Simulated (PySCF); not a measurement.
**1-propanethiol: proton affinities at several levels**

Structure: `CCCS` (C3H8S). Atom numbers as in the mapped SMILES `[CH3:1][CH2:2][CH2:3][SH:4]`.

All levels share the PBE0-D3(BJ)/def2-SVP structures and the PBE0-D3(BJ)/def2-SVP thermal terms; only the single-point energies (PySCF) change. Values are proton affinities (298 K, kJ/mol).

Measured (NIST Chemistry WebBook): proton affinity (−ΔH) 795 kJ/mol.

| level | S4 | time |
| --- | --- | --- |
| PBE0-D3(BJ)/6-31G | 753 | 2.1 s |
| LDA/def2-TZVP | 779 | 18 s |
| PBE0-D3(BJ)/def2-SV(P) | 786 | 2.7 s |
| PBE0-D3(BJ)/6-31+G* | 790 | 3.5 s |
| PBE0-D3(BJ)/ma-def2-SVP | 792 | 4.8 s |
| PBE0-D3(BJ)/pcseg-1 | 793 | 3.7 s |
| PBE0-D3(BJ)/6-31G* | 795 | 2.8 s |
| ωB97M-D3(BJ)/def2-TZVP (grid 3) | 796 | 23 s |
| PBE0-D3(BJ)/aug-pcseg-1 | 799 | 8.7 s |
| PBE0-D3(BJ)/def2-SVPD | 800 | 7.3 s |
| PBE0-D3(BJ)/6-311+G** | 800 | 6.9 s |
| PBE0-D3(BJ)/cc-pVDZ | 802 | 4.3 s |
| HSE06/def2-TZVP | 806 | 24 s |
| PBE0-D3(BJ)/pcseg-2 | 807 | 15 s |
| PBE0-D3(BJ)/6-311++G(2d,2p) | 807 | 11 s |
| PBE0-D3(BJ)/def2-TZVPD | 808 | 15 s |
| PBE0-D3(BJ)/def2-TZVP | 809 | – |
| BP86-D3(BJ)/def2-TZVP | 811 | 21 s |
| HF/def2-TZVP | 812 | 3 s |
| TPSSh-D3(BJ)/def2-TZVP (grid 3) | 819 | 24 s |
| TPSS-D3(BJ)/def2-TZVP (grid 3) | 820 | 33 s |

Times are wall times for all single points of a level on 1 thread of Arm Neoverse V2, a shared host; the dash marks the run that also made the structures. BP86, HSE06, LDA, TPSS ran on a slower path of this set-up, which computes the density-fitting integrals anew in every SCF cycle while the other levels store them. So the times needn't show the usual order of cost, and those levels read slower than they are.

Hartree-Fock leaves out electron correlation, so its proton affinities can be off by tens of kJ/mol.

The spread: 68 kJ/mol, from 753 to 820.

Differences come from unrounded values, so a last digit can differ from that of the printed terms.
